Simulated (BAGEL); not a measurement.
# HF/3-21G (density fitting with cc-pvqz-jkfit) run of C5H8O (Methyl cyclopropyl ketone)

Aim: the vertical ionisation energy of C5H8O (Methyl cyclopropyl ketone) at HF/3-21G (density fitting with cc-pvqz-jkfit), from 2 runs. 

The calculation is run with BAGEL 1.2.2.

2 further runs of the same task are left out: 2 set aside as unsound or not needed. Runs told in other sessions of the task aren't counted.

## Step 1: The system as given

The species is C5H8O (14 atoms), meant as a singlet with charge 0. SMILES: `CC(=O)C1CC1`. Geometry: relaxed at PBE0-D4/def2-TZVP. This is one conformer, not always the lowest.

Bond lengths: C1–C2 1.503 Å, C2–O3 1.210 Å, C2–C4 1.484 Å, C4–C5 1.511 Å, C4–C6 1.511 Å, C5–C6 1.479 Å, C1–H7 1.088 Å, C1–H8 1.094 Å, C1–H9 1.094 Å, C4–H10 1.083 Å, C5–H11 1.082 Å, C5–H12 1.083 Å, C6–H13 1.083 Å, C6–H14 1.082 Å. Some angles: C1–C2–O3 122.1°, C1–C2–C4 116.3°, O3–C2–C4 121.7°, C2–C4–C5 117.1°, C2–C4–C6 117.1°, C5–C4–C6 58.6°, C4–C5–C6 60.7°, C4–C6–C5 60.7°, C2–C1–H7 110.3°, C2–C1–H8 109.9°.

## Step 2: The energy at HF/3-21G (density fitting with cc-pvqz-jkfit)

The input, input.json:

```json
{ "bagel": [

{
  "title": "molecule",
  "basis": "3-21g",
  "df_basis": "cc-pvqz-jkfit",
  "angstrom": true,
  "geometry": [
    { "atom": "C", "xyz": [    0.348090,   -0.218680,    2.121730 ] },
    { "atom": "C", "xyz": [   -0.044790,   -0.612660,    0.725410 ] },
    { "atom": "O", "xyz": [   -0.435710,   -1.726020,    0.458330 ] },
    { "atom": "C", "xyz": [    0.073060,    0.441780,   -0.312770 ] },
    { "atom": "C", "xyz": [    0.451760,   -0.003860,   -1.705710 ] },
    { "atom": "C", "xyz": [   -0.938930,    0.418870,   -1.434190 ] },
    { "atom": "H", "xyz": [    0.224220,   -1.060430,    2.800250 ] },
    { "atom": "H", "xyz": [   -0.263720,    0.624050,    2.457040 ] },
    { "atom": "H", "xyz": [    1.388110,    0.120650,    2.134190 ] },
    { "atom": "H", "xyz": [    0.431610,    1.409280,    0.017080 ] },
    { "atom": "H", "xyz": [    1.098600,    0.653830,   -2.271830 ] },
    { "atom": "H", "xyz": [    0.635580,   -1.064970,   -1.817890 ] },
    { "atom": "H", "xyz": [   -1.689640,   -0.358180,   -1.363860 ] },
    { "atom": "H", "xyz": [   -1.278270,    1.376320,   -1.807790 ] }
  ]
},
{ "title": "hf" },
{ "title": "print", "file": "orbitals.molden", "orbitals": true }

]}
```

Run with:

```sh
$ BAGEL_NUM_THREADS=1 BAGEL input.json > input.out
```

Standard output:

```text
* using 1 threads per process

  ===============================================================
  ===============================================================

  *** Geometry ***

  { "atom" : "C", "xyz" : [      0.657795,     -0.413245,      4.009489 ] },
  { "atom" : "C", "xyz" : [     -0.084641,     -1.157760,      1.370826 ] },
  { "atom" : "O", "xyz" : [     -0.823373,     -3.261705,      0.866118 ] },
  { "atom" : "C", "xyz" : [      0.138063,      0.834843,     -0.591050 ] },
  { "atom" : "C", "xyz" : [      0.853703,     -0.007294,     -3.223325 ] },
  { "atom" : "C", "xyz" : [     -1.774321,      0.791550,     -2.710226 ] },
  { "atom" : "H", "xyz" : [      0.423714,     -2.003922,      5.291706 ] },
  { "atom" : "H", "xyz" : [     -0.498359,      1.179284,      4.643133 ] },
  { "atom" : "H", "xyz" : [      2.623148,      0.227995,      4.033035 ] },
  { "atom" : "H", "xyz" : [      0.815625,      2.663153,      0.032277 ] },
  { "atom" : "H", "xyz" : [      2.076053,      1.235560,     -4.293137 ] },
  { "atom" : "H", "xyz" : [      1.201072,     -2.012502,     -3.435314 ] },
  { "atom" : "H", "xyz" : [     -3.192957,     -0.676862,     -2.577322 ] },
  { "atom" : "H", "xyz" : [     -2.415580,      2.600868,     -3.416228 ] },

  Number of auxiliary basis functions:     1044

  Since a DF basis is specified, we compute 2- and 3-index integrals:
    o Being stored without compression. Storage requirement is 0.041 GB

  Number of basis functions:       70
  Number of electrons      :       46

    * METHOD: MOLECULE                             1.34

  *** RHF ***

  === Nuclear Repulsion ===
   231.5905956385

      * DIIS with orbital gradients will be used.

  === RHF iteration (3-21g) ===
      0       -267.14555927          0.02057962           0.20
      1       -267.25821312          0.01400173           0.20
      2       -267.32117231          0.00242369           0.20
      3       -267.32452266          0.00068805           0.20
      4       -267.32487466          0.00023035           0.20
      5       -267.32496501          0.00007412           0.20
      6       -267.32497062          0.00002296           0.21
      7       -267.32497103          0.00000726           0.20
      8       -267.32497107          0.00000162           0.20
      9       -267.32497107          0.00000047           0.20
     10       -267.32497107          0.00000017           0.20
     11       -267.32497107          0.00000005           0.20
     12       -267.32497107          0.00000003           0.20
     13       -267.32497107          0.00000001           0.20
    * SCF iteration converged.

    * Permanent dipole moment:
           (   -0.359425,    -1.125140,    -0.086914) a.u.

    * METHOD: HF                                   3.22

    * METHOD: PRINT                                0.01

  ===============================================================
```

Run time: 4.8 s. Hardware: 1 thread of Arm Neoverse V2, shared host; peak memory 0.19 GiB.

## Step 3: The doublet cation, same level

The input, input.json:

```json
{ "bagel" : [

{
  "title" : "molecule",
  "basis" : "3-21g",
  "df_basis" : "cc-pvqz-jkfit",
  "angstrom" : true,
  "geometry" : [
    { "atom" : "C", "xyz" : [    0.348090,   -0.218680,    2.121730 ] },
    { "atom" : "C", "xyz" : [   -0.044790,   -0.612660,    0.725410 ] },
    { "atom" : "O", "xyz" : [   -0.435710,   -1.726020,    0.458330 ] },
    { "atom" : "C", "xyz" : [    0.073060,    0.441780,   -0.312770 ] },
    { "atom" : "C", "xyz" : [    0.451760,   -0.003860,   -1.705710 ] },
    { "atom" : "C", "xyz" : [   -0.938930,    0.418870,   -1.434190 ] },
    { "atom" : "H", "xyz" : [    0.224220,   -1.060430,    2.800250 ] },
    { "atom" : "H", "xyz" : [   -0.263720,    0.624050,    2.457040 ] },
    { "atom" : "H", "xyz" : [    1.388110,    0.120650,    2.134190 ] },
    { "atom" : "H", "xyz" : [    0.431610,    1.409280,    0.017080 ] },
    { "atom" : "H", "xyz" : [    1.098600,    0.653830,   -2.271830 ] },
    { "atom" : "H", "xyz" : [    0.635580,   -1.064970,   -1.817890 ] },
    { "atom" : "H", "xyz" : [   -1.689640,   -0.358180,   -1.363860 ] },
    { "atom" : "H", "xyz" : [   -1.278270,    1.376320,   -1.807790 ] }
  ]
},
{
  "title" : "uhf",
  "charge" : 1,
  "nopen" : 1
},
{
  "title" : "print",
  "file" : "orbitals.molden",
  "orbitals" : true
}

]}
```

Run with:

```sh
$ BAGEL_NUM_THREADS=1 BAGEL input.json > input.out
```

Standard output:

```text
* using 1 threads per process

  ===============================================================
  ===============================================================

  *** Geometry ***

  { "atom" : "C", "xyz" : [      0.657795,     -0.413245,      4.009489 ] },
  { "atom" : "C", "xyz" : [     -0.084641,     -1.157760,      1.370826 ] },
  { "atom" : "O", "xyz" : [     -0.823373,     -3.261705,      0.866118 ] },
  { "atom" : "C", "xyz" : [      0.138063,      0.834843,     -0.591050 ] },
  { "atom" : "C", "xyz" : [      0.853703,     -0.007294,     -3.223325 ] },
  { "atom" : "C", "xyz" : [     -1.774321,      0.791550,     -2.710226 ] },
  { "atom" : "H", "xyz" : [      0.423714,     -2.003922,      5.291706 ] },
  { "atom" : "H", "xyz" : [     -0.498359,      1.179284,      4.643133 ] },
  { "atom" : "H", "xyz" : [      2.623148,      0.227995,      4.033035 ] },
  { "atom" : "H", "xyz" : [      0.815625,      2.663153,      0.032277 ] },
  { "atom" : "H", "xyz" : [      2.076053,      1.235560,     -4.293137 ] },
  { "atom" : "H", "xyz" : [      1.201072,     -2.012502,     -3.435314 ] },
  { "atom" : "H", "xyz" : [     -3.192957,     -0.676862,     -2.577322 ] },
  { "atom" : "H", "xyz" : [     -2.415580,      2.600868,     -3.416228 ] },

  Number of auxiliary basis functions:     1044

  Since a DF basis is specified, we compute 2- and 3-index integrals:
    o Being stored without compression. Storage requirement is 0.041 GB

  Number of basis functions:       70
  Number of electrons      :       46

    * METHOD: MOLECULE                             1.35

  *** Open-shell HF ***

  === Nuclear Repulsion ===
   231.5905956385

      * DIIS with orbital gradients will be used.

  === UHF iteration (3-21g) ===
      0       -266.79610514          0.03851109           0.40
      1       -266.88263493          0.03641739           0.40
      2       -266.91206554          0.03127665           0.40
      3       -267.00488682          0.00441056           0.41
      4       -267.01715795          0.00323379           0.40
      5       -267.02667724          0.00152893           0.40
      6       -267.02901148          0.00043380           0.40
      7       -267.02904892          0.00031362           0.40
      8       -267.02909077          0.00010660           0.39
      9       -267.02909779          0.00002750           0.41
     10       -267.02909976          0.00000822           0.40
     11       -267.02910067          0.00000482           0.42
     12       -267.02910107          0.00000319           0.39
     13       -267.02910122          0.00000158           0.40
     14       -267.02910126          0.00000062           0.40
     15       -267.02910127          0.00000034           0.40
     16       -267.02910127          0.00000017           0.40
     17       -267.02910127          0.00000008           0.40
     18       -267.02910127          0.00000004           0.40
     19       -267.02910127          0.00000002           0.40
     20       -267.02910127          0.00000001           0.40
    * SCF iteration converged.

    * S^2 (UHF) is 0.7698

    * Permanent dipole moment:
           (   -0.289310,    -0.426457,    -0.815890) a.u.

    * METHOD: UHF                                  8.83

    * METHOD: PRINT                                0.01

  ===============================================================
```

Wall time 11 s (1 thread of Arm Neoverse V2, shared host); peak memory 0.19 GiB.

## Step 4: What came out

Level: HF/3-21G (density fitting with cc-pvqz-jkfit).

| quantity | value |
| --- | --- |
| singlet C5H8O: total energy | -267.32497 Eh |
| singlet C5H8O: dipole moment | 3.01 D |
| singlet C5H8O: HOMO energy | -10.80 eV |
| singlet C5H8O: LUMO energy | 4.48 eV |
| singlet C5H8O: HOMO–LUMO gap | 15.28 eV |
| doublet cation: total energy | -267.02910 Eh |
| doublet cation: ⟨S²⟩ | 0.770 |
| vertical ionisation energy (to the doublet cation) | 8.051 eV |

**Reading.** The vertical ionisation energy comes to 8.05 eV (777 kJ/mol). The negative HOMO energy of the first species, 10.80 eV, lies 2.75 eV above that difference.
